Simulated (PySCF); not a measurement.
**One shape, several levels: SiH2Cl2 (dichlorosilane (DCS))**

Wanted: a comparison of 6 runs (PBE/STO-3G, PBE0/STO-3G, r2SCAN/STO-3G, wB97X-V/STO-3G, CCSD(T)/STO-3G, UCCSD(T)/STO-3G) of SiH2Cl2 (dichlorosilane (DCS)). Input form: a Python script.

The results are computed with PySCF 2.14.0.

7 further runs of the same task are left out: 7 set aside as unsound or not needed.

### Step 1. The system as given

SiH2Cl2: 5 atoms, total charge 0, spin state singlet. SMILES: `Cl[SiH2]Cl`. The Si2–H5 distance was set to 3.246 Å, away from the relaxed value. At this shape a bond of the SMILES string is far longer than usual.

Bond lengths: Cl1–Si2 2.040 Å, Si2–Cl3 2.040 Å, Si2–H4 1.476 Å. Angles: Cl1–Si2–Cl3 110.1°, Cl1–Si2–H4 108.5°, Cl3–Si2–H4 108.5°.

### Step 2. The energy at PBE/STO-3G (run 1)

Contents of calc.py:

```python
from pyscf import gto, dft

mol = gto.M(
    atom='''
Cl      -2.547740      -1.147360       1.078540
Si      -1.374840      -0.825660      -0.559660
Cl      -2.310840       0.442840      -1.854760
H       -1.159640      -2.116160      -1.241960
H        1.396500       0.556600       0.413400
''',
    max_memory=1860,
    verbose=4,
    basis='sto-3g',
    spin=0,
)

mf = dft.RKS(mol)
mf.xc = 'pbe'
mf.conv_tol = 1e-10
mf.grids.level = 5
mf.kernel()
if not mf.converged:
    mf = mf.newton().run(mf.mo_coeff, mf.mo_occ)

e_tot = mf.e_tot
print('E(%s) = %.9f' % ('PBE', e_tot))
```

On the command line:

```
OMP_NUM_THREADS=1 python calc.py
```

The log of the run:

```text
PySCF version 2.14.0

[... 106 lines left out ...]
converged SCF energy = -1197.0107083096
E(PBE) = -1197.010708310
```

It took 8.1 s on 1 thread of Arm Neoverse V1, shared host; peak memory 0.24 GiB.

### Step 3. A single-point energy at PBE0/STO-3G (run 2)

Contents of input.py:

```python
from pyscf import gto, dft

molecule = gto.Mole()
molecule.atom = [
    ('Cl', (-2.547740, -1.147360, 1.078540)),
    ('Si', (-1.374840, -0.825660, -0.559660)),
    ('Cl', (-2.310840, 0.442840, -1.854760)),
    ('H', (-1.159640, -2.116160, -1.241960)),
    ('H', (1.396500, 0.556600, 0.413400)),
]
molecule.max_memory = 1860
molecule.basis = 'sto-3g'
molecule.verbose = 4
molecule.build()

ks = dft.RKS(molecule)
ks.xc = 'pbe0'
ks.conv_tol = 1e-10
ks.grids.level = 5
ks.kernel()
if not ks.converged:
    ks = ks.newton().run(ks.mo_coeff, ks.mo_occ)

e_final = ks.e_tot
print('Final energy', e_final)
```

On the command line:

```
OMP_NUM_THREADS=1 python input.py
```

The log of the run:

```text
PySCF version 2.14.0

[... 92 lines left out ...]
converged SCF energy = -1197.17230571293
Final energy -1197.1723057129332
```

Wall time 6.9 s (1 thread of Arm Neoverse V1, shared host); peak memory 0.24 GiB.

Run 3 isn't shown in full; the table further down has it.

### Step 4. A single-point energy at wB97X-V/STO-3G (run 4)

Contents of run.py:

```python
from pyscf import gto, dft

mol = gto.Mole()
mol.atom = '''
Cl    -4.814531    -2.168196     2.038145
Si    -2.598071    -1.560271    -1.057604
Cl    -4.366855     0.836846    -3.504988
H     -2.191402    -3.998963    -2.346964
H      2.639003     1.051822     0.781213
'''
mol.unit = 'bohr'
mol.basis = 'sto-3g'
mol.verbose = 4
mol.max_memory = 1860
mol.build()

mf = dft.RKS(mol)
mf.xc = 'wb97x-v'
mf.nlcgrids.level = 1
mf.grids.level = 5
mf.conv_tol = 1e-10
mf.kernel()
if not mf.converged:
    mf = mf.newton().run(mf.mo_coeff, mf.mo_occ)

energy = mf.e_tot
print(f'total energy: {energy:.8f} hartree')
```

On the command line:

```
OMP_NUM_THREADS=1 python run.py
```

The log of the run:

```text
PySCF version 2.14.0

[... 84 lines left out ...]
converged SCF energy = -1197.3953755164
total energy: -1197.39537552 hartree
```

It took 27 s on 1 thread of Arm Neoverse V1, shared host; peak memory 0.24 GiB.

Run 5 isn't shown in full; the table further down has it.

### Step 5. A single-point energy at UCCSD(T)/STO-3G (run 6)

Contents of input.py:

```python
from pyscf import gto, cc

mol = gto.M(
    atom='''
Cl  -2.547740  -1.147360   1.078540
Si  -1.374840  -0.825660  -0.559660
Cl  -2.310840   0.442840  -1.854760
H   -1.159640  -2.116160  -1.241960
H    1.396500   0.556600   0.413400
''',
    verbose=3,
    basis='sto-3g',
    spin=0,
    max_memory=1860,
)

myscf = mol.UHF()
myscf.conv_tol = 1e-10
myscf.kernel()
if not myscf.converged:
    myscf = myscf.newton().run(myscf.mo_coeff, myscf.mo_occ)
for _ in range(3):
    mo, _, stable, _ = myscf.stability(return_status=True)
    if stable:
        break
    myscf.kernel(myscf.make_rdm1(mo, myscf.mo_occ))

mycc = cc.CCSD(myscf, frozen=15)
mycc.kernel()
e_t = mycc.ccsd_t()
e_tot = mycc.e_tot + e_t
print('E(%s) = %.9f' % ('CCSD(T)', e_tot))
```

On the command line:

```
OMP_NUM_THREADS=1 python input.py
```

The log of the run:

```text
converged SCF energy = -1195.70226811903  <S^2> = 1.3997692e-12  2S+1 = 1
<class 'pyscf.scf.uhf.UHF'> wavefunction has an internal instability
converged SCF energy = -1195.87266059593  <S^2> = 0.9898503  2S+1 = 2.2269713
<class 'pyscf.scf.uhf.UHF'> wavefunction is stable in the internal stability analysis
E(UCCSD) = -1195.921067460882  E_corr = -0.0484068649486327
UCCSD(T) correction = -0.00131420226441703
E(CCSD(T)) = -1195.922381663
```

Wall time 1.3 s (1 thread of Arm Neoverse V1, shared host); peak memory 0.12 GiB.

### Step 6. All runs side by side

| run | level | nlc grid | integration grid | energy (Eh) | dipole moment (D) of the reference | HOMO energy (eV) | LUMO energy (eV) | wall time |
| --- | --- | --- | --- | --- | --- | --- | --- | --- |
| 1 | PBE/STO-3G | – | 5 | -1197.010708 | 1.88 | -3.42 | -2.44 | 8.1 s |
| 2 | PBE0/STO-3G | – | 5 | -1197.172306 | 2.18 | -4.25 | -2.02 | 6.9 s |
| 3 | r2SCAN/STO-3G | – | 5 | -1197.537014 | 1.93 | -3.62 | -2.57 | 9 s |
| 4 | wB97X-V/STO-3G | 1 | 5 | -1197.395376 | 2.34 | -6.12 | -0.40 | 27 s |
| 5 | CCSD(T)/STO-3G | – | – | -1195.925185 | 2.67 | -5.62 | 0.49 | 0.97 s |
| 6 | UCCSD(T)/STO-3G | – | – | -1195.922382 | 3.17 | -8.15 | 3.56 | 1.3 s |

### Step 7. What came out

| quantity | value |
| --- | --- |
| run 6: total energy | -1195.92238 Eh |
| run 6: dipole moment (Hartree–Fock density) | 3.17 D |
| run 6: HOMO energy (Hartree–Fock orbitals) | -8.15 eV |
| run 6: LUMO energy (Hartree–Fock orbitals) | 3.56 eV |
| run 6: HOMO–LUMO gap (Hartree–Fock orbitals) | 11.71 eV |
| run 6: correlation energy (15 core orbitals frozen) | -49.7 mEh |
| run 6: (T) correction | -1.31 mEh |
| run 6: ⟨S²⟩ of the reference determinant | 0.990 |
| run 6: T1 diagnostic | 0.009 |

Over runs 1, 2, 3, 4 the dipole moment (its size) runs from 1.88 D (PBE/STO-3G) to 2.34 D (wB97X-V/STO-3G). Over runs 1, 2, 3, 4 the HOMO–LUMO gap runs from 0.97 eV (PBE/STO-3G) to 5.72 eV (wB97X-V/STO-3G). Totals of different functionals can't be ranked against each other. In runs 1, 2, 3, 4, 5, 6 the basis is minimal, so the values are rough. In runs 1, 2, 3, 4, 5 a closed-shell determinant meets a far-stretched bond, which it describes badly. Spin contamination of the reference: run 6 ⟨S²⟩ = 0.99. Where it is this large, the reference is a mixture of spin states, and values that rest on it are in doubt. All runs together took 53 s, the longest 27 s.
